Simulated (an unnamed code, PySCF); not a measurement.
Dimer: C2H2 (SMILES C#C) (first 4 atoms) with C2H2 (SMILES C#C); geometry from B3LYP-D3(BJ)/def2-TZVP.
(charge 0, multiplicity 1):
```xyz
8

C      0.027    -0.064    -1.162
C     -0.018     0.009     0.033
H      0.067    -0.128    -2.222
H     -0.056     0.071     1.096
C     -0.358     0.509     3.804
C      0.346    -0.455     3.720
H     -0.982     1.366     3.883
H      0.971    -1.312     3.645
```

Interaction energies are E(AB) − E(A) − E(B) at the monomers' geometry in the complex; basis-set methods are counterpoise corrected. Rows marked so take none.

Rows in 6-31G* carry no dispersion term and start afresh at each structure (6-31G* with six Cartesian d functions).

Programs: unnamed code (Gaussian orbitals); PySCF for 6-31G* rows, the dispersion terms. Each number belongs to the level named beside it.

Question: One of these levels gives -102.2 meV for the interaction energy. Name it.
(A) revPBE-D3(BJ)/def2-TZVPPD
(B) B3LYP/def2-TZVPPD
(C) HF/6-31G* (no counterpoise)
(D) SVWN5/def2-TZVPPD

Answer: D, SVWN5/def2-TZVPPD. The others give -46.9 (HF/6-31G* (no counterpoise)), -71.7 (revPBE-D3(BJ)/def2-TZVPPD), -28.2 (B3LYP/def2-TZVPPD)

The unnamed code is a first-principles code.
